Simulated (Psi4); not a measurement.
# BNH2O (SMILES BN=O): MP2/def2-SVP (density fitting, density fitting for correlation, sweep point 4), part 2 of 2

Psi4 1.11.

## Step 3: The doublet cation

File run.py:

```python
import psi4

psi4.set_memory(1600000000)
psi4.set_num_threads(1)
psi4.set_output_file('psi4.out', False)

mol = psi4.geometry("""
1 2
B     -0.303260     0.384710    -0.206480
N      0.435210    -0.552070     0.296940
O      1.113730    -1.415380     0.760240
H     -1.158940     0.091910    -0.941520
H     -0.086740     1.490830     0.090820
symmetry c1
""")

psi4.set_options(dict(reference='uhf', puream=True, scf_type='df', num_frozen_docc=3, maxiter=150))

e_tot = psi4.energy('mp2/def2-SVP', molecule=mol)
print(f'total energy {e_tot:.8f} hartree = {e_tot * 27.211386:.5f} eV')
```

Launch:

```
$ python run.py
```

psi4.out:

```text
Psi4 1.11 release

   => Loading Basis Set <=

    Name: DEF2-SVP
    Role: ORBITAL
    Keyword: BASIS

         ---------------------------------------------------------
                                   SCF
                              UHF Reference
                        1 Threads,   1525 MiB Core
         ---------------------------------------------------------

  ==> Geometry <==

    Molecular point group: c1
    Full point group: C1

    Geometry (in Angstrom), charge = 1, multiplicity = 2:

       Center              X                  Y                   Z               Mass
    ------------   -----------------  -----------------  -----------------  -----------------
         B           -0.752187545389     0.955081112578    -0.513002225554    11.009305360000
         N           -0.013717545389     0.018301112578    -0.009582225554    14.003074004430
         O            0.664802454611    -0.845008887422     0.453717774446    15.994914619570
         H           -1.607867545389     0.662281112578    -1.248042225554     1.007825032230
         H           -0.535667545389     2.061201112578    -0.215702225554     1.007825032230

  Running in c1 symmetry.

  Rotational constants: A =      8.01794  B =      0.35052  C =      0.33584 [cm^-1]
  Rotational constants: A = 240371.76831  B =  10508.39335  C =  10068.23847 [MHz]
  Nuclear repulsion =   58.612788367927152

  Charge       = 1
  Multiplicity = 2
  Electrons    = 21
  Nalpha       = 11
  Nbeta        = 10

  ==> Algorithm <==

  SCF Algorithm Type is DF.
  DIIS enabled.
  MOM disabled.
  Fractional occupation disabled.
  Guess Type is SAD.
  Energy threshold   = 1.00e-08
  Density threshold  = 1.00e-08
  Integral threshold = 1.00e-12

  ==> Primary Basis <==

  Basis Set: DEF2-SVP
    Blend: DEF2-SVP
    Number of shells: 24
    Number of basis functions: 52
    Number of Cartesian functions: 55
    Spherical Harmonics?: true
    Max angular momentum: 2

   => Loading Basis Set <=

    Name: (DEF2-SVP AUX)
    Role: JKFIT
    Keyword: DF_BASIS_SCF

  ==> Integral Setup <==

  DFHelper Memory: AOs need 0.006 GiB; user supplied 1.118 GiB.
  SCF_SUBTYPE=INCORE selected. In-core MEM_DF algorithm will be used.
  Using in-core AOs.

  ==> MemDFJK: Density-Fitted J/K Matrices <==

    J tasked:                   Yes
    K tasked:                   Yes
    wK tasked:                   No
    Memory [MiB]:              1144
    Algorithm:                 Core
    Schwarz Cutoff:           1E-12
    Mask sparsity (%):       0.0740
    Fitting Condition:        1E-10

   => Auxiliary Basis Set <=

  Basis Set: (DEF2-SVP AUX)
    Blend: DEF2-UNIVERSAL-JKFIT
    Number of shells: 87
    Number of basis functions: 265
    Number of Cartesian functions: 315
    Spherical Harmonics?: true
    Max angular momentum: 4

  Minimum eigenvalue in the overlap matrix is 5.0585647075E-03.
  Reciprocal condition number of the overlap matrix is 1.1460905099E-03.
    Using symmetric orthogonalization.

  ==> Pre-Iterations <==

  SCF Guess: Superposition of Atomic Densities via on-the-fly atomic UHF (no occupation information).

   -------------------------
    Irrep   Nso     Nmo
   -------------------------
     A         52      52
   -------------------------
    Total      52      52
   -------------------------

  ==> Iterations <==

                           Total Energy        Delta E     RMS |[F,P]|

   @DF-UHF iter SAD:  -154.16568143079428   -1.54166e+02   0.00000e+00
   @DF-UHF iter   1:  -154.47897605013563   -3.13295e-01   7.91681e-03 DIIS/ADIIS
   @DF-UHF iter   2:  -154.55807762071026   -7.91016e-02   3.87402e-03 DIIS/ADIIS
   @DF-UHF iter   3:  -154.58207683646162   -2.39992e-02   1.10101e-03 DIIS/ADIIS
   @DF-UHF iter   4:  -154.58767224437722   -5.59541e-03   5.33184e-04 DIIS/ADIIS
   @DF-UHF iter   5:  -154.58964277331282   -1.97053e-03   4.20243e-04 DIIS/ADIIS
   @DF-UHF iter   6:  -154.59029891276163   -6.56139e-04   2.66228e-04 DIIS/ADIIS
   @DF-UHF iter   7:  -154.59108798229499   -7.89070e-04   2.31004e-04 DIIS/ADIIS
   @DF-UHF iter   8:  -154.59205468967914   -9.66707e-04   1.78389e-04 DIIS/ADIIS
   @DF-UHF iter   9:  -154.59279431162915   -7.39622e-04   1.03975e-04 DIIS/ADIIS
   @DF-UHF iter  10:  -154.59288979947644   -9.54878e-05   8.85079e-05 DIIS
   @DF-UHF iter  11:  -154.59304715453590   -1.57355e-04   7.08176e-05 DIIS
   @DF-UHF iter  12:  -154.59315261776752   -1.05463e-04   6.86887e-05 DIIS
   @DF-UHF iter  13:  -154.59328588778735   -1.33270e-04   1.87838e-05 DIIS
   @DF-UHF iter  14:  -154.59329328076240   -7.39298e-06   8.51057e-06 DIIS
   @DF-UHF iter  15:  -154.59329347135582   -1.90593e-07   3.49962e-06 DIIS
   @DF-UHF iter  16:  -154.59329363366055   -1.62305e-07   1.40445e-06 DIIS
   @DF-UHF iter  17:  -154.59329364384666   -1.01861e-08   1.16543e-06 DIIS
   @DF-UHF iter  18:  -154.59329365661233   -1.27657e-08   3.97322e-07 DIIS
   @DF-UHF iter  19:  -154.59329365805385   -1.44152e-09   1.64562e-07 DIIS
   @DF-UHF iter  20:  -154.59329365841020   -3.56351e-10   5.35068e-08 DIIS
   @DF-UHF iter  21:  -154.59329365843925   -2.90470e-11   4.19605e-08 DIIS
   @DF-UHF iter  22:  -154.59329365845241   -1.31593e-11   3.12008e-09 DIIS
  Energy and wave function converged.

  ==> Post-Iterations <==

   @Spin Contamination Metric:   1.371298663E-01
   @S^2 Expected:                7.500000000E-01
   @S^2 Observed:                8.871298663E-01
   @S   Expected:                5.000000000E-01
   @S   Observed:                5.000000000E-01

    Orbital Energies [Eh]
    ---------------------

    Alpha Occupied:

       1A    -21.111669     2A    -16.074990     3A     -7.924576
       4A     -1.947717     5A     -1.432262     6A     -1.162871
       7A     -1.146437     8A     -1.058023     9A     -0.872002
      10A     -0.814666    11A     -0.798053

    Alpha Virtual:

      12A     -0.272451    13A     -0.122466    14A     -0.014749
      15A      0.056731    16A      0.099158    17A      0.120908
      18A      0.156311    19A      0.169227    20A      0.234993
      21A      0.561797    22A      0.619451    23A      0.636851
      24A      0.676218    25A      0.685851    26A      0.748404
      27A      0.843987    28A      0.853405    29A      0.857414
      30A      0.967615    31A      1.078381    32A      1.107065
      33A      1.273283    34A      1.331167    35A      1.345616
      36A      1.634599    37A      1.670837    38A      1.723334
      39A      1.765794    40A      1.977417    41A      2.107443
      42A      2.125250    43A      2.221310    44A      2.297448
      45A      2.521395    46A      2.559048    47A      2.752632
      48A      2.805415    49A      3.035636    50A      3.268199
      51A      3.417218    52A      3.849000

    Beta Occupied:

       1A    -21.058602     2A    -16.074225     3A     -7.922133
       4A     -1.862408     5A     -1.367901     6A     -1.102943
       7A     -0.983503     8A     -0.920746     9A     -0.889883
      10A     -0.782384

    Beta Virtual:

      11A     -0.266971    12A     -0.255779    13A     -0.068609
      14A     -0.011223    15A      0.055951    16A      0.109180
      17A      0.114118    18A      0.163899    19A      0.174445
      20A      0.259844    21A      0.569603    22A      0.620238
      23A      0.629014    24A      0.696830    25A      0.720370
      26A      0.768705    27A      0.855731    28A      0.859411
      29A      0.975101    30A      0.995129    31A      1.107287
      32A      1.122861    33A      1.282286    34A      1.321635
      35A      1.361383    36A      1.627925    37A      1.677700
      38A      1.719081    39A      1.766797    40A      1.978553
      41A      2.115394    42A      2.174957    43A      2.219062
      44A      2.304234    45A      2.626600    46A      2.674970
      47A      2.755888    48A      2.817561    49A      3.064541
      50A      3.332982    51A      3.432514    52A      3.874912

    Final Occupation by Irrep:
              A
    DOCC [    10 ]
    SOCC [     1 ]
    NA   [    11 ]
    NB   [    10 ]

  @DF-UHF Final Energy:  -154.59329365845241

   => Energetics <=

    Nuclear Repulsion Energy =             58.6127883679271520
    One-Electron Energy =                -319.1041689977871556
    Two-Electron Energy =                 105.8980869714076221
    Total Energy =                       -154.5932936584524100

  UHF NO Occupations:
  HONO-2 :    9  A 1.9952643
  HONO-1 :   10  A 1.9378007
  HONO-0 :   11  A 1.0000000
  LUNO+0 :   12  A 0.0621993
  LUNO+1 :   13  A 0.0047357
  LUNO+2 :   14  A 0.0017432
  LUNO+3 :   15  A 0.0009507

Computation Completed

Properties will be evaluated at   0.000000,   0.000000,   0.000000 [a0]

Properties computed using the SCF density matrix

 Multipole Moments:

 ------------------------------------------------------------------------------------
     Multipole            Electronic (a.u.)      Nuclear  (a.u.)        Total (a.u.)
 ------------------------------------------------------------------------------------

 L = 1.  Multiply by 2.5417464519 to convert [e a0] to [Debye]
 Dipole X            :          0.8342413           -1.2889368           -0.4546955
 Dipole Y            :         -1.0608694            1.6382498            0.5773805
 Dipole Z            :          0.5710714           -0.8807805           -0.3097091
 Magnitude           :                                                    0.7975186

 ------------------------------------------------------------------------------------

	total time  =          1 seconds =       0.02 minutes

  //>>>>>>>>>>>>>>>>>>>>>>>>>>>>>>>>>>>//
  //               DFMP2               //
  //<<<<<<<<<<<<<<<<<<<<<<<<<<<<<<<<<<<//

   => Loading Basis Set <=

    Name: (DEF2-SVP AUX)
    Role: RIFIT
    Keyword: DF_BASIS_MP2

	 --------------------------------------------------------
	                          DF-MP2
	      2nd-Order Density-Fitted Moller-Plesset Theory
	              UMP2 Wavefunction,   1 Threads

	 --------------------------------------------------------

	 --------------------------------------------------------
	                 NBF =    52, NAUX =   172
	 --------------------------------------------------------
	   CLASS    FOCC     OCC    AOCC    AVIR     VIR    FVIR
	   ALPHA       3      11       8      41      41       0
	    BETA       3      10       7      42      42       0
	 --------------------------------------------------------

	-----------------------------------------------------------
	 ==================> DF-MP2 Energies <====================
	-----------------------------------------------------------
	 Reference Energy          =    -154.5932936584524100 [Eh]
	 Singles Energy            =      -0.0000000000000000 [Eh]
	 Same-Spin Energy          =      -0.1070131007019347 [Eh]
	 Opposite-Spin Energy      =      -0.2955059979099645 [Eh]
	 Correlation Energy        =      -0.4025190986118992 [Eh]
	 Total Energy              =    -154.9958127570643001 [Eh]
	-----------------------------------------------------------
	 ================> DF-SCS-MP2 Energies <==================
	-----------------------------------------------------------
	 SCS Same-Spin Scale       =       0.3333333333333333 [-]
	 SCS Opposite-Spin Scale   =       1.2000000000000000 [-]
	 SCS Same-Spin Energy      =      -0.0356710335673116 [Eh]
	 SCS Opposite-Spin Energy  =      -0.3546071974919573 [Eh]
	 SCS Correlation Energy    =      -0.3902782310592689 [Eh]
	 SCS Total Energy          =    -154.9835718895116656 [Eh]
	-----------------------------------------------------------

	total time  =          0 seconds =       0.00 minutes
```

On the terminal:

```text
total energy -154.99581276 hartree = -4217.65089 eV
```

Run time: 2.4 s. Hardware: 1 thread of Intel Xeon Platinum 8259CL at 2.50GHz (Skylake/Cascade Lake), shared host; peak memory 0.19 GiB.

## Step 4: What came out

What follows sums up all 2 parts.

Level: MP2/def2-SVP (density fitting, density fitting for correlation, sweep point 4), 3 core orbitals frozen.

```
                                                                  quantity          value
                                               singlet BNH2O: total energy  -155.36406 Eh
                        singlet BNH2O: HOMO energy (Hartree–Fock orbitals)      -11.06 eV
                        singlet BNH2O: LUMO energy (Hartree–Fock orbitals)        1.52 eV
                      singlet BNH2O: HOMO–LUMO gap (Hartree–Fock orbitals)       12.59 eV
                singlet BNH2O: correlation energy (3 core orbitals frozen)     -438.0 mEh
                                              doublet cation: total energy  -154.99581 Eh
doublet cation: HOMO energy (Hartree–Fock orbitals) (highest over α and β)      -21.29 eV
 doublet cation: LUMO energy (Hartree–Fock orbitals) (lowest over α and β)       -7.41 eV
               doublet cation: correlation energy (3 core orbitals frozen)     -402.5 mEh
                         doublet cation: ⟨S²⟩ of the reference determinant          0.887
                        vertical ionisation energy (to the doublet cation)      10.020 eV
```

The vertical ionisation energy comes to 10.02 eV (967 kJ/mol). ⟨S²⟩ (doublet cation) is 0.89 where a pure doublet has 0.75: the reference is spin-contaminated.
